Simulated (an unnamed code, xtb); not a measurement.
**CH6FN2+: which of two conformers lies lower**

Structure I: `[NH3+]NCF`, a singlet. Structure II: `[NH3+]NCF`, a singlet. Both are isolated ions in the gas phase, relaxed with B3LYP-D3(BJ)/def2-SVP.

I (Å):

```csv
atom,x (Å),y (Å),z (Å)
C,-2.6360,0.2218,0.9595
F,-1.8001,0.7295,1.9113
N,-0.7281,-0.9067,0.1066
N,-1.8112,-0.0236,-0.2137
H,-0.2688,-0.5059,0.9456
H,-0.0313,-0.8962,-0.6544
H,-0.9777,-1.8935,0.3221
H,-2.3277,-0.3823,-1.0200
H,-3.4014,0.9552,0.6617
H,-3.1133,-0.6879,1.3755
```

II (Å):

```xyz
10

C    -0.9756    0.2175    1.1070
F    -0.0740    1.0744    1.6990
N     0.6334   -0.1063   -0.5969
N    -0.2747   -0.7576    0.3104
H     1.2252   -0.8062   -1.0701
H     1.2402    0.5993   -0.1322
H     0.0924    0.3746   -1.3351
H     0.2804   -1.3953    0.8875
H    -1.5444   -0.3350    1.8696
H    -1.6587    0.8083    0.4745
```

Task: Estimate which is lower in electronic energy at CCSD(T)/def2-TZVP, and by roughly how much.

Result: The CCSD(T)/def2-TZVP calculation puts structure II lower, by 0.166 eV.

Level by level:

| level | geometry | E(II) − E(I) (eV) | departure from the last row (eV) | job, with rough time for the two |
| --- | --- | --- | --- | --- |
| B3LYP-D3(BJ)/def2-SVP | B3LYP-D3(BJ)/def2-SVP | −0.160 | +0.006 | optimisation, 21 s |
| HF/def2-TZVP | B3LYP-D3(BJ)/def2-SVP | −0.156 | +0.010 | part of the CCSD(T) run |
| MP2/def2-TZVP | B3LYP-D3(BJ)/def2-SVP | −0.170 | −0.003 | part of the CCSD(T) run |
| CCSD(T)/def2-TZVP | B3LYP-D3(BJ)/def2-SVP | −0.166 |  | single point, 92 s |

The levels shown agree on the order. The largest departure from CCSD(T)/def2-TZVP is that of HF/def2-TZVP, 0.010 eV. Levels run at GFN2-xTB geometries aren't shown.

With harmonic frequencies from B3LYP-D3(BJ)/def2-SVP (ideal gas, rigid rotor, one conformer each, 298.15 K, 1 atm): the zero-point term adds +0.013 eV; ΔH is −0.155 and ΔG −0.153 eV.

The correlated steps freeze 4 core orbitals. Run with the unnamed code; the last row on 2 threads of Arm Neoverse V1 on a shared host.
